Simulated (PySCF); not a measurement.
Unknown: peak-picked proton spectrum

Formula C4H8O. The spectrum was simulated from the full spin Hamiltonian at 400 MHz with 0.8 Hz Lorentzian lines, from shifts rounded to 0.01 ppm and J to 0.1 Hz, couplings under 1 Hz left out.

```
region  integral (H)    ppm      Hz  height
     1             1  6.650  2660.0      16
     1                6.633  2653.0       7
     1                6.628  2651.2      11
     1                6.612  2645.0      11
     1                6.608  2643.2       7
     1                6.590  2636.1      17
     2             2  4.042  1616.9      14
     2                4.038  1615.1      22
     2                4.022  1608.9      21
     2                4.018  1607.1      14
     2                4.000  1600.0      66
     3             2  3.420  1367.9      16
     3                3.400  1360.0      49
     3                3.380  1352.1      50
     3                3.361  1344.2      17
     4             3  1.360   543.9      51
     4                1.340   536.0     100
     4                1.320   528.1      49
```

¹³C{¹H} NMR (computed): δ 159.2, 86.9, 62.1, 16.2.

[PySCF: couplings computed with B3LYP/pcJ-1 (without the spin–dipole term); PBE0-D3(BJ)/def2-SVP geometry; shielding tensors at PBE0/pcSseg-1 (GIAO); non-relativistic Hamiltonian; gas phase; averaged over atoms made equivalent by symmetry, fast rotation or ring inversion; single conformer]

Shifts are taken against calculated references (same method and geometry level): ¹H and ¹³C against TMS.

(1) Analyse the multiplets.

(2) What is the compound?

Results:

(1) ¹H NMR (400 MHz, computed): δ 6.62 (m, 1H), 4.02 (m, 1H), 4.01 (m, 1H), 3.39 (q, J = 7.9 Hz, 2H), 1.34 (t, J = 7.9 Hz, 3H). These are first-order names from the parameters used; overlap and second-order distortion can hide them in the list.

(2) ethyl vinyl ether (C=COCC).

Numbering as in the mapped SMILES `[CH2:1]=[CH:2][O:3][CH2:4][CH3:5]`. Hydrogens are named by the atom that carries them. Ha(C1) is cis to O3; Hb(C1) is trans to O3.

1. δ 6.62: H(C2), hydrogen on an alkene carbon bearing oxygen, coupled to Ha(C1) (15.8 Hz), Hb(C1) (8.1 Hz).
2. δ 4.02: Ha(C1), hydrogen on a β carbon of an enol-ether or enamine type C=C, coupled to H(C2) (15.8 Hz), Hb(C1) (1.8 Hz).
3. δ 4.01: Hb(C1), hydrogen on a β carbon of an enol-ether or enamine type C=C, coupled to H(C2) (8.1 Hz), Ha(C1) (1.8 Hz).
4. δ 3.39: H(C4), hydrogen on an sp3 CH2 bonded to O, coupled to H(C5) (7.9 Hz).
5. δ 1.34: H(C5), hydrogen on a methyl carbon, coupled to H(C4) (7.9 Hz).

The shifts were computed for this structure.

Splittings below 1 Hz are ignored in the labels, and close J values are merged. Unscaled 3J(H,H) at this level run about 9 % above measured values. Shifts are as computed. Against solution values, carbons near 30 ppm lie about +2 ppm off and those near 130 ppm about +4 ppm. Of 246 compounds with measured shifts, 49 miss one by over three times the rms of a fit or turn the order of signals round; such compounds aren't used in these exercises.

Wall times with 13 atoms in the input: PBE0/pcSseg-1 NMR shielding, 7.2 s; B3LYP/pcJ-1 indirect spin-spin coupling, 14 s. They ran on one thread (processor not recorded). This isn't a like-for-like benchmark.
